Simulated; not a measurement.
**NS (Mononitrogen monosulfide): RPA@PBE0/cc-pVTZ**

Aim: the vertical doublet–quartet gap of NS (Mononitrogen monosulfide) at RPA@PBE0/cc-pVTZ, from 2 runs. 

Program for the calculation: unnamed code.

34 further runs of the same task are left out: 34 set aside as unsound or not needed.

## 1. The system as given

NS has 2 atoms, charge 0, and is taken as a doublet. As SMILES, `[N]=S`. Geometry: relaxed at PBE0-D4/def2-TZVP.

Bond lengths: N1–S2 1.486 Å.

## 2. A single-point energy at RPA@PBE0/cc-pVTZ

The input, job.yaml:

```yaml
basis:
  gaussian: {orbitals: cc-pVTZ}
crystal:
  periodic: [false, false, false]
  atoms:
    - symbol: "N"
      position_ang: [-0.000000, -0.000000, -0.011220]
    - symbol: S
      position_ang: [0.000000, 0.000000, 1.474400]
total_charge: 0
magnetization: {spin_polarized: true, initial_magnetization: 1}
hamiltonian: {xc: {name: PBE0}}
correlation: {method: rpa, frozen_orbitals: {"N": 1, S: 5}}
accuracy: high
```

On the command line:

```sh
$ dft run job.yaml --threads 1 --pin off --max-ram 3480MiB --events-out events.jsonl --progress --plain --runs-dir runs
```

The program printed:

```text
Warning: RAYON_NUM_THREADS=1 ignored (pool sized by the plan → 1); use --threads N
Functional definition: PBE0
  name "PBE0"
  parameter a = 0.25
  parameter kappa = 0.804
  parameter beta = 0.06672455060314922
  exchange = (1 - a)*pbe_x(kappa = kappa, mu = beta*pi^2/3) + a*exact_x
  correlation = pbe_c(beta = beta)
899 factors; integrals over basis functions are off by at most 3.8e-9 eV
mean field evaluation 1: about -12312.7384 eV, gradient 3.6e1 eV
mean field evaluation 2: about -12312.8635 eV, gradient 3.6e1 eV
mean field evaluation 4: about -12318.3651 eV, gradient 4.2e0 eV
mean field evaluation 8: about -12318.4819 eV, gradient 6.2e-1 eV
mean field evaluation 16: about -12318.4852 eV, gradient 2.5e-3 eV
mean field -12318.48518266 eV, -452.6959806937 hartree, gradient 5.1e-8 eV, S^2 0.757977; 0 other end points of the search recorded, 0 dependent functions left out
6 core orbitals not correlated: weight in the atoms' cores, before any rotation towards them, 1.000 or more for the frozen orbitals, at most 0.000 for the correlated occupied ones
reference -12297.71248665 eV, -451.9325981954 hartree; 6, 5 occupied and 52, 53 virtual orbitals, 899 factors
Total energy: -12311.49682961 eV, -452.4391634558 hartree
```

It took 4.8 s on 1 thread of Arm Neoverse V1, shared host; peak memory 0.18 GiB.

## 3. The quartet, same level

The input, molecule.yaml:

```yaml
crystal:
  periodic: [false, false, false]
  atoms:
    - symbol: "N"
      position_ang: [-0.000000, -0.000000, -0.011220]
    - symbol: S
      position_ang: [0.000000, 0.000000, 1.474400]
basis:
  gaussian:
    orbitals: cc-pVTZ
correlation:
  method: rpa
  frozen_orbitals: {"N": 1, S: 5}
magnetization:
  spin_polarized: true
  initial_magnetization: 3
accuracy: high
hamiltonian:
  xc: {name: PBE0}
```

On the command line:

```sh
$ dft run molecule.yaml --threads 1 --pin off --max-ram 3480MiB --events-out events.jsonl --progress --plain --runs-dir runs
```

The program printed (excerpt; [...] marks lines left out):

```text
Warning: RAYON_NUM_THREADS=1 ignored (pool sized by the plan → 1); use --threads N
[... 2 set-up lines as earlier in the session ...]
[...]
899 factors; integrals over basis functions are off by at most 3.8e-9 eV
[...]
mean field -12314.93516670 eV, -452.5655200135 hartree, gradient 1.9e-8 eV, S^2 3.766844; 4 other end points of the search recorded, 0 dependent functions left out
6 core orbitals not correlated: weight in the atoms' cores, before any rotation towards them, 1.000 or more for the frozen orbitals, at most 0.000 for the correlated occupied ones
reference -12295.02834148 eV, -451.8339576798 hartree; 7, 4 occupied and 51, 54 virtual orbitals, 899 factors
Total energy: -12307.81234925 eV, -452.3037613002 hartree
```

Wall time 12 s (1 thread of Arm Neoverse V1, shared host); peak memory 0.18 GiB.

## 4. Outcome

At RPA@PBE0/cc-pVTZ, 6 core orbitals frozen:

```
                                        quantity          value
                           doublet: total energy  -452.43916 Eh
       doublet: RPA correlation energy (valence)     -506.6 mEh
      doublet: ⟨S²⟩ of the reference determinant          0.758
                           quartet: total energy  -452.30376 Eh
       quartet: RPA correlation energy (valence)     -469.8 mEh
      quartet: ⟨S²⟩ of the reference determinant          3.767
vertical energy of the quartet above the doublet       3.684 eV
```

In words: At this shape the quartet lies 3.68 eV (85 kcal/mol) above the doublet.
